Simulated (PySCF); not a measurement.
# [H2PO2]− (SMILES O=[PH2][O-]): levels of theory compared

Aim: a comparison of 6 runs (SVWN5/STO-3G, r2SCAN/STO-3G, MP2/STO-3G, BCCD(T)/STO-3G, CCSDT(Q)/STO-3G, CCSD(T)/STO-3G) of [H2PO2]−. 

Program for the calculation: PySCF 2.14.0.

7 further runs of the same task are left out: 7 set aside as unsound or not needed.

## (1) The structure to begin with

The species is [H2PO2]− (5 atoms), meant as a singlet with charge -1. SMILES: `O=[PH2][O-]`. The P2–H5 distance was set to 1.694 Å, away from the relaxed value.

Bond lengths: O1–P2 1.478 Å, P2–O3 1.478 Å, P2–H4 1.412 Å. Angles: O1–P2–O3 118.5°, O1–P2–H4 110.1°, O3–P2–H4 110.1°.

## (2) A single-point energy at SVWN5/STO-3G (run 1)

File job.py:

```python
from pyscf import gto, dft

mol = gto.M(
    atom='''
O     -1.238468     0.368737     2.826189
P     -0.116462    -0.476859     0.411516
O      1.892582    -2.417098     0.483874
H     -2.039183    -1.210791    -1.286100
H      0.854345     2.050901    -1.296711
''',
    charge=-1,
    max_memory=1860,
    verbose=3,
    spin=0,
    unit='bohr',
    basis='sto-3g',
)

mf = dft.RKS(mol, xc='svwn')
mf.conv_tol = 1e-10
mf.grids.level = 5
mf.kernel()
if not mf.converged:
    mf = mf.newton().run(mf.mo_coeff, mf.mo_occ)

e_final = mf.e_tot
print('Final energy', e_final)
```

The run is started by

```
$ OMP_NUM_THREADS=1 python job.py
```

Log:

```text
converged SCF energy = -484.322515687204
Final energy -484.32251568720415
```

Wall time 2.4 s (1 thread of Arm Neoverse V1, shared host); peak memory 0.14 GiB.

## (3) The energy at r2SCAN/STO-3G (run 2)

File job.py:

```python
from pyscf import gto, dft

molecule = gto.Mole()
molecule.atom = '''
O     -0.655369     0.195127     1.495555
P     -0.061629    -0.252343     0.217765
O      1.001511    -1.279073     0.256055
H     -1.079089    -0.640723    -0.680575
H      0.452100     1.085290    -0.686190
'''
molecule.max_memory = 1860
molecule.basis = 'sto-3g'
molecule.charge = -1
molecule.verbose = 3
molecule.build()

mf = dft.RKS(molecule, xc='r2scan')
mf.conv_tol = 1e-10
mf.grids.level = 5
mf.kernel()
if not mf.converged:
    mf = mf.newton().run(mf.mo_coeff, mf.mo_occ)

energy = mf.e_tot
print(f'total energy: {energy:.8f} hartree')
```

The run is started by

```
$ OMP_NUM_THREADS=1 python job.py
```

Log:

```text
converged SCF energy = -486.662380641922
total energy: -486.66238064 hartree
```

It took 5.4 s on 1 thread of Arm Neoverse V1, shared host; peak memory 0.21 GiB.

Runs 3 to 5 aren't shown in full; the table further down has their settings and results.

## (4) The energy at CCSD(T)/STO-3G (run 6)

File job.py:

```python
from pyscf import gto, scf, cc

molecule = gto.M(
    atom='''
O     -1.238468     0.368737     2.826189
P     -0.116462    -0.476859     0.411516
O      1.892582    -2.417098     0.483874
H     -2.039183    -1.210791    -1.286100
H      0.854345     2.050901    -1.296711
''',
    charge=-1,
    basis='sto-3g',
    unit='bohr',
    max_memory=1860,
    verbose=3,
)

mf = scf.RHF(molecule)
mf.conv_tol = 1e-10
mf.kernel()
if not mf.converged:
    mf = mf.newton().run(mf.mo_coeff, mf.mo_occ)

mycc = cc.CCSD(mf, frozen=7)
mycc.kernel()
e_t = mycc.ccsd_t()
e_tot = mycc.e_tot + e_t
print('Final energy', e_tot)
```

The run is started by

```
$ OMP_NUM_THREADS=1 python job.py
```

Log:

```text
converged SCF energy = -485.375627541717
E(CCSD) = -485.5189507222083  E_corr = -0.1433231804916713
CCSD(T) correction = -0.0114020712039057
Final energy -485.53035279341225
```

It took 0.89 s on 1 thread of Arm Neoverse V1, shared host; peak memory 0.1 GiB.

## (5) Overview of the runs

| run | level | integration grid | frozen core orbitals | energy (Eh) | HOMO energy (eV) | LUMO energy (eV) | HOMO–LUMO gap (eV) | wall time |
| --- | --- | --- | --- | --- | --- | --- | --- | --- |
| 1 | SVWN5/STO-3G | 5 | – | -484.322516 | 7.41 | 12.85 | 5.44 | 2.4 s |
| 2 | r2SCAN/STO-3G | 5 | – | -486.662381 | 6.86 | 12.80 | 5.94 | 5.4 s |
| 3 | MP2/STO-3G | – | 7 | -485.496574 | 0.96 | 17.46 | 16.50 | 0.91 s |
| 4 | BCCD(T)/STO-3G | – | 7 | -485.530862 | – | – | – | 1.4 s |
| 5 | CCSDT(Q)/STO-3G | – | 7 | -485.531773 | 0.96 | 17.46 | 16.50 | 4.2 s |
| 6 | CCSD(T)/STO-3G | – | 7 | -485.530353 | 0.96 | 17.46 | 16.50 | 0.89 s |

## (6) Results

```
                                                    quantity          value
                                         run 6: total energy  -485.53035 Eh
                  run 6: HOMO energy (Hartree–Fock orbitals)        0.96 eV
                  run 6: LUMO energy (Hartree–Fock orbitals)       17.46 eV
run 6: HOMO–LUMO gap (to an unbound level, set by the basis)       16.50 eV
          run 6: correlation energy (7 core orbitals frozen)     -154.7 mEh
                                       run 6: (T) correction     -11.40 mEh
                                        run 6: T1 diagnostic          0.022
```

In words: Totals of different functionals can't be ranked against each other. In runs 1, 2, 3, 5, 6 the HOMO lies above zero, so the outermost electron may be held by the basis alone. In runs 1, 2, 3, 4, 5, 6 the basis is minimal, so the values are rough. All runs together took 15 s, the longest 5.4 s.
